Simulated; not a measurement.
Input (RPA@PBE/cc-pVTZ):

Input:
```yaml
crystal:
  periodic: [false, false, false]
  atoms:
    - {symbol: O, position_ang: [-0.00000000, -0.00000000, -0.60212663]}
    - {symbol: O, position_ang: [0.00000000, 0.00000000, 0.60212663]}
basis:
  gaussian:
    orbitals: cc-pVTZ
hamiltonian:
  xc: pbe
magnetization: {spin_polarized: true, initial_magnetization: 2}
correlation: {method: rpa, electrons: outside_noble_gas}
```

Output:

```
Functional definition: PBE
integrals: 0.01 GiB planned
375 factors; integrals over basis functions are off by at most 5.3e-4 eV
mean field: 0.11 GiB planned
mean field evaluation 1: about -4087.6054 eV, gradient 1.5e1 eV
mean field evaluation 2: about -4087.6018 eV, gradient 1.5e1 eV
mean field evaluation 4: about -4088.2151 eV, gradient 1.5e0 eV
mean field evaluation 8: about -4088.2211 eV, gradient 4.7e-3 eV
mean field evaluation 16: about -4088.2211 eV, gradient 1.3e-6 eV
mean field -4088.22105643 eV, -150.2393527279 hartree, gradient 1.3e-6 eV, S^2 2.003966; 0 other end points of the search recorded, 0 dependent functions left out
2 core orbitals not correlated
reference -4072.22234002 eV, -149.6514107441 hartree; 7, 5 occupied and 51, 53 virtual orbitals, 375 factors
Total energy: -4090.32468778 eV, -150.3166597543 hartree
```
